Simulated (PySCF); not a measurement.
# PH3: NMR shifts at several levels of theory

Aim: compute the NMR shifts of PH3 (`P`) at several levels, and see how far they spread and what each costs.

Programs: PySCF 2.14.0, with density-fitted response routines of our own. Each step states its level of theory. These are calculated values for one molecule in the gas phase, unless marked as measured. Atoms are numbered from 0 throughout.

## 1. The starting structure

4 atoms, charge 0, multiplicity 1; geometry from: GFN2-xTB.

Bonds of the start (Å): P0–H1 1.39, P0–H2 1.39, P0–H3 1.39.

## 2. Relaxing the molecule at PBE0-D3(BJ)/def2-SVP

Job settings and geometry (Å):

```
{"job": {"xc": "PBE0", "basis": "def2-SVP", "d3": "d3bj", "grid": 1, "kind": "geom"}, "charge": 0, "multiplicity": 1}
P     -0.005310     0.004400     0.564950
H     -0.453020     1.062080    -0.213780
H      1.154130    -0.127620    -0.184520
H     -0.675330    -0.929310    -0.212370
```

Standard output:

```text
step   0  E = -342.89509013  max force = 0.027268
step   1  E = -342.89728149  max force = 0.001082
step   2  E = -342.89729811  max force = 0.000083
step   3  E = -342.89729830  max force = 0.000017
optimisation converged
```

It took 1.4 s on 1 thread, shared host.

The steps of the relaxation:

```
step  energy from step 0 (eV)  largest force component (eV/Å)
   0                   0.0000                          1.4022
   1                  -0.0596                          0.0556
   2                  -0.0601                          0.0043
   3                  -0.0601                          0.0009
```

Distances of close pairs at the start and the end, largest changes first:

```
 bond  before (Å)  after (Å)  change (Å)
P0–H2       1.387      1.429      +0.042
P0–H3       1.387      1.429      +0.041
P0–H1       1.388      1.429      +0.041
```

The final coordinates are the input of the step that follows.

```
                         at the end point                value
  point group (found at 0.08 Å tolerance)                  C3v
rotational constants (GHz, main isotopes)  131.5, 131.5, 116.8
                        dipole moment (D)                 0.91
```

## 3. Nuclear shieldings: PBE/pcSseg-2

Job settings and geometry (Å):

```
{"job": {"kind": "nmr", "xc": "PBE", "basis": "pcSseg-2", "pop": false}, "charge": 0, "multiplicity": 1}
P     -0.004502     0.003946     0.574250
H     -0.470318     1.098407    -0.217496
H      1.197197    -0.131833    -0.186705
H     -0.701907    -0.960970    -0.215769
```

With the program's defaults for keys left out, this is: GIAO PBE/pcSseg-2 NMR shielding, non-relativistic, gas phase.

Standard output:

```text
coarse grid: 3488 points
cycle   1  E = -342.9814110336  dE = -1.608e-01  |g| = 1.413e-01  |ddm| = 1.206e+00
cycle   2  E = -342.9824591118  dE = -1.048e-03  |g| = 1.081e-01  |ddm| = 2.950e-01
cycle   3  E = -342.9864161177  dE = -3.957e-03  |g| = 4.369e-02  |ddm| = 1.676e-01
cycle   4  E = -342.9867594171  dE = -3.433e-04  |g| = 3.970e-03  |ddm| = 3.472e-02
cycle   5  E = -342.9867638484  dE = -4.431e-06  |g| = 1.136e-03  |ddm| = 4.566e-03
final grid: 28048 points
cycle   6  E = -342.9920060673  dE = -1.735e-05  |g| = 2.259e-03  |ddm| = 1.575e-02
cycle   7  E = -342.9920062503  dE = -1.830e-07  |g| = 2.208e-03  |ddm| = 4.491e-03
cycle   8  E = -342.9920074496  dE = -1.199e-06  |g| = 2.299e-04  |ddm| = 2.160e-03
cycle   9  E = -342.9920074609  dE = -1.129e-08  |g| = 1.040e-04  |ddm| = 2.840e-04
cycle  10  E = -342.9920074642  dE = -3.383e-09  |g| = 6.288e-06  |ddm| = 1.002e-04
cycle  11  E = -342.9920074643  dE = -1.421e-11  |g| = 5.846e-07  |ddm| = 9.071e-06
converged SCF energy = -342.9920074643

GIAO shielding tensors (ppm)
atom      isotropic    diamagn.    paramagn.     s11        s22        s33       span
  0 P      568.827     965.911    -397.083    523.729    591.366    591.387     67.658
  1 H       29.223      29.337      -0.114     25.263     26.249     36.158     10.896
  2 H       29.224      29.336      -0.112     25.263     26.249     36.160     10.896
  3 H       29.224      29.340      -0.116     25.263     26.249     36.159     10.896
```

Run time: 2.1 s. Hardware: 1 thread, shared host.

Shifts follow as δ = σ(reference) − σ, with reference shieldings (ppm) from runs at the same level and on the same kind of geometry: ¹H TMS 31.18, ³¹P H3PO4 281.8. The references are single molecules in the gas phase, so shifts against H2O, NH3, PH3, H3PO4 or CFCl3 are not on the usual liquid scales and can be off by tens of ppm. Atoms listed in one row are averaged.

```
     atoms               environment  σ (ppm)  δ (ppm)
H1, H2, H3  hydrogen on a phosphorus    29.22     1.95
        P0  phosphorus bonded to 3 H    568.8   -287.0
```

## 4. Nuclear shieldings: KT2/pcSseg-2

Job settings and geometry (Å):

```
{"job": {"kind": "nmr", "xc": "KT2", "basis": "pcSseg-2", "pop": false}, "charge": 0, "multiplicity": 1}
P     -0.004502     0.003946     0.574250
H     -0.470318     1.098407    -0.217496
H      1.197197    -0.131833    -0.186705
H     -0.701907    -0.960970    -0.215769
```

Method: GIAO KT2/pcSseg-2 NMR shielding, non-relativistic, gas phase.

Standard output:

```text
coarse grid: 3488 points
cycle   1  E = -345.9546139567  dE = -1.541e-01  |g| = 1.576e-01  |ddm| = 1.175e+00
cycle   2  E = -345.9543301461  dE =  2.838e-04  |g| = 1.688e-01  |ddm| = 3.735e-01
cycle   3  E = -345.9620099363  dE = -7.680e-03  |g| = 1.431e-02  |ddm| = 1.853e-01
cycle   4  E = -345.9620727615  dE = -6.283e-05  |g| = 5.537e-03  |ddm| = 1.698e-02
cycle   5  E = -345.9620826383  dE = -9.877e-06  |g| = 3.638e-04  |ddm| = 5.080e-03
final grid: 28048 points
cycle   6  E = -345.9778476346  dE = -4.859e-05  |g| = 1.012e-02  |ddm| = 1.245e-02
cycle   7  E = -345.9778471049  dE =  5.297e-07  |g| = 6.602e-03  |ddm| = 8.505e-03
cycle   8  E = -345.9778529526  dE = -5.848e-06  |g| = 1.552e-03  |ddm| = 6.455e-03
cycle   9  E = -345.9778538038  dE = -8.512e-07  |g| = 5.141e-05  |ddm| = 1.776e-03
cycle  10  E = -345.9778538046  dE = -7.655e-10  |g| = 2.088e-05  |ddm| = 5.983e-05
converged SCF energy = -345.9778538046

GIAO shielding tensors (ppm)
atom      isotropic    diamagn.    paramagn.     s11        s22        s33       span
  0 P      589.773     968.165    -378.392    547.642    610.830    610.848     63.206
  1 H       29.265      29.412      -0.147     25.296     26.237     36.263     10.967
  2 H       29.266      29.411      -0.145     25.296     26.237     36.264     10.968
  3 H       29.266      29.416      -0.150     25.296     26.237     36.263     10.967
```

It took 1.8 s on 1 thread, shared host.

In short: δ P0 -276.7, H1 1.91 ppm (means over like atoms).

## 5. Nuclear shieldings: KT3/pcSseg-2

Job settings and geometry (Å):

```
{"job": {"kind": "nmr", "xc": "KT3", "basis": "pcSseg-2", "pop": false}, "charge": 0, "multiplicity": 1}
P     -0.004502     0.003946     0.574250
H     -0.470318     1.098407    -0.217496
H      1.197197    -0.131833    -0.186705
H     -0.701907    -0.960970    -0.215769
```

Method: GIAO KT3/pcSseg-2 NMR shielding, non-relativistic, gas phase.

Standard output:

```text
coarse grid: 3488 points
cycle   1  E = -345.7178977413  dE = -1.589e-01  |g| = 1.461e-01  |ddm| = 1.202e+00
cycle   2  E = -345.7182199295  dE = -3.222e-04  |g| = 1.535e-01  |ddm| = 3.620e-01
cycle   3  E = -345.7248981161  dE = -6.678e-03  |g| = 1.399e-02  |ddm| = 1.756e-01
cycle   4  E = -345.7249574165  dE = -5.930e-05  |g| = 5.501e-03  |ddm| = 1.639e-02
cycle   5  E = -345.7249671797  dE = -9.763e-06  |g| = 4.694e-04  |ddm| = 5.241e-03
final grid: 28048 points
cycle   6  E = -345.7392322112  dE = -5.247e-05  |g| = 7.738e-03  |ddm| = 1.310e-02
cycle   7  E = -345.7392339397  dE = -1.729e-06  |g| = 2.639e-03  |ddm| = 2.010e-03
cycle   8  E = -345.7392342537  dE = -3.139e-07  |g| = 1.666e-04  |ddm| = 7.199e-04
cycle   9  E = -345.7392342612  dE = -7.563e-09  |g| = 3.926e-05  |ddm| = 1.664e-04
cycle  10  E = -345.7392342616  dE = -3.677e-10  |g| = 9.249e-06  |ddm| = 4.278e-05
converged SCF energy = -345.7392342616

GIAO shielding tensors (ppm)
atom      isotropic    diamagn.    paramagn.     s11        s22        s33       span
  0 P      583.142     967.584    -384.442    544.234    602.585    602.608     58.374
  1 H       29.436      29.745      -0.309     25.541     26.531     36.238     10.697
  2 H       29.437      29.744      -0.307     25.541     26.531     36.239     10.698
  3 H       29.437      29.749      -0.312     25.541     26.531     36.238     10.697
```

It took 1.8 s on 1 thread, shared host.

Key values: δ P0 -261.6, H1 1.92 ppm (means over like atoms).

## 6. Shielding tensors: B3LYP/pcSseg-2

Job settings and geometry (Å):

```
{"job": {"kind": "nmr", "xc": "B3LYP", "basis": "pcSseg-2", "pop": false}, "charge": 0, "multiplicity": 1}
P     -0.004502     0.003946     0.574250
H     -0.470318     1.098407    -0.217496
H      1.197197    -0.131833    -0.186705
H     -0.701907    -0.960970    -0.215769
```

Level: GIAO B3LYP/pcSseg-2 NMR shielding, non-relativistic, gas phase.

Standard output:

```text
coarse grid: 3488 points
cycle   1  E = -343.1795765935  dE = -1.897e-01  |g| = 1.073e-01  |ddm| = 1.184e+00
cycle   2  E = -343.1809797101  dE = -1.403e-03  |g| = 6.335e-02  |ddm| = 2.077e-01
cycle   3  E = -343.1822870941  dE = -1.307e-03  |g| = 2.576e-02  |ddm| = 9.832e-02
cycle   4  E = -343.1824082587  dE = -1.212e-04  |g| = 1.636e-03  |ddm| = 2.162e-02
cycle   5  E = -343.1824087005  dE = -4.418e-07  |g| = 3.595e-04  |ddm| = 1.520e-03
final grid: 28048 points
cycle   6  E = -343.1854113179  dE = -5.079e-06  |g| = 9.148e-04  |ddm| = 6.800e-03
cycle   7  E = -343.1854113677  dE = -4.985e-08  |g| = 5.169e-04  |ddm| = 8.404e-04
cycle   8  E = -343.1854114219  dE = -5.421e-08  |g| = 9.814e-05  |ddm| = 4.577e-04
cycle   9  E = -343.1854114246  dE = -2.676e-09  |g| = 2.162e-05  |ddm| = 1.186e-04
cycle  10  E = -343.1854114247  dE = -1.328e-10  |g| = 3.161e-06  |ddm| = 2.311e-05
converged SCF energy = -343.1854114247

GIAO shielding tensors (ppm)
atom      isotropic    diamagn.    paramagn.     s11        s22        s33       span
  0 P      554.860     965.260    -410.399    515.869    574.346    574.367     58.498
  1 H       29.370      29.545      -0.175     25.493     26.470     36.149     10.656
  2 H       29.371      29.544      -0.173     25.493     26.470     36.150     10.657
  3 H       29.371      29.548      -0.177     25.493     26.470     36.150     10.656
```

Run time: 1.4 s. Hardware: 1 thread, shared host.

This run: δ P0 -271.5, H1 2.02 ppm (means over like atoms).

## 7. NMR shieldings: mPW1PW91/pcSseg-2

Job settings and geometry (Å):

```
{"job": {"kind": "nmr", "xc": "mPW1PW91", "basis": "pcSseg-2", "pop": false}, "charge": 0, "multiplicity": 1}
P     -0.004502     0.003946     0.574250
H     -0.470318     1.098407    -0.217496
H      1.197197    -0.131833    -0.186705
H     -0.701907    -0.960970    -0.215769
```

With the program's defaults for keys left out, this is: GIAO mPW1PW91/pcSseg-2 NMR shielding, non-relativistic, gas phase.

Standard output:

```text
coarse grid: 3488 points
cycle   1  E = -343.1690685100  dE = -1.960e-01  |g| = 1.028e-01  |ddm| = 1.191e+00
cycle   2  E = -343.1706744388  dE = -1.606e-03  |g| = 5.694e-02  |ddm| = 1.854e-01
cycle   3  E = -343.1717286335  dE = -1.054e-03  |g| = 2.111e-02  |ddm| = 8.316e-02
cycle   4  E = -343.1718088733  dE = -8.024e-05  |g| = 1.522e-03  |ddm| = 1.726e-02
cycle   5  E = -343.1718093216  dE = -4.484e-07  |g| = 1.592e-04  |ddm| = 1.866e-03
final grid: 28048 points
cycle   6  E = -343.1754514021  dE = -8.793e-06  |g| = 1.854e-03  |ddm| = 1.189e-02
cycle   7  E = -343.1754516624  dE = -2.603e-07  |g| = 1.557e-03  |ddm| = 2.992e-03
cycle   8  E = -343.1754521578  dE = -4.954e-07  |g| = 6.025e-05  |ddm| = 1.379e-03
cycle   9  E = -343.1754521586  dE = -8.347e-10  |g| = 2.902e-05  |ddm| = 7.173e-05
converged SCF energy = -343.1754521586

GIAO shielding tensors (ppm)
atom      isotropic    diamagn.    paramagn.     s11        s22        s33       span
  0 P      571.286     965.607    -394.320    530.773    591.534    591.553     60.780
  1 H       29.245      29.483      -0.238     25.264     26.243     36.228     10.964
  2 H       29.246      29.482      -0.236     25.265     26.244     36.229     10.965
  3 H       29.246      29.486      -0.241     25.265     26.244     36.229     10.964
```

It took 1.5 s on 1 thread, shared host.

In short: δ P0 -276.3, H1 2.05 ppm (means over like atoms).

## 8. NMR shieldings: WP04/pcSseg-2

Job settings and geometry (Å):

```
{"job": {"kind": "nmr", "xc": "WP04", "basis": "pcSseg-2", "pop": false}, "charge": 0, "multiplicity": 1}
P     -0.004502     0.003946     0.574250
H     -0.470318     1.098407    -0.217496
H      1.197197    -0.131833    -0.186705
H     -0.701907    -0.960970    -0.215769
```

With the program's defaults for keys left out, this is: GIAO WP04/pcSseg-2 NMR shielding, non-relativistic, gas phase.

Standard output:

```text
coarse grid: 3488 points
cycle   1  E = -346.8668244184  dE = -1.903e-01  |g| = 1.893e-01  |ddm| = 1.220e+00
cycle   2  E = -346.8688539150  dE = -2.029e-03  |g| = 1.725e-01  |ddm| = 3.852e-01
cycle   3  E = -346.8752858087  dE = -6.432e-03  |g| = 1.008e-02  |ddm| = 1.662e-01
cycle   4  E = -346.8753132505  dE = -2.744e-05  |g| = 5.377e-03  |ddm| = 1.359e-02
cycle   5  E = -346.8753219017  dE = -8.651e-06  |g| = 2.345e-04  |ddm| = 4.239e-03
final grid: 28048 points
cycle   6  E = -346.8795376016  dE = -1.110e-05  |g| = 7.834e-04  |ddm| = 1.205e-02
cycle   7  E = -346.8795376640  dE = -6.247e-08  |g| = 3.532e-04  |ddm| = 1.136e-03
cycle   8  E = -346.8795376924  dE = -2.837e-08  |g| = 1.681e-04  |ddm| = 5.196e-04
cycle   9  E = -346.8795376981  dE = -5.740e-09  |g| = 2.478e-05  |ddm| = 1.563e-04
cycle  10  E = -346.8795376983  dE = -1.355e-10  |g| = 5.349e-06  |ddm| = 1.980e-05
converged SCF energy = -346.8795376983

GIAO shielding tensors (ppm)
atom      isotropic    diamagn.    paramagn.     s11        s22        s33       span
  0 P      514.647     968.177    -453.529    488.209    527.854    527.879     39.671
  1 H       29.734      30.199      -0.466     26.054     27.136     36.010      9.956
  2 H       29.734      30.198      -0.463     26.055     27.136     36.011      9.957
  3 H       29.734      30.203      -0.469     26.055     27.136     36.011      9.956
```

Wall time 1.9 s (1 thread, shared host).

Key values: δ P0 -226.9, H1 1.88 ppm (means over like atoms).

(Continued in part 2 of 2.)
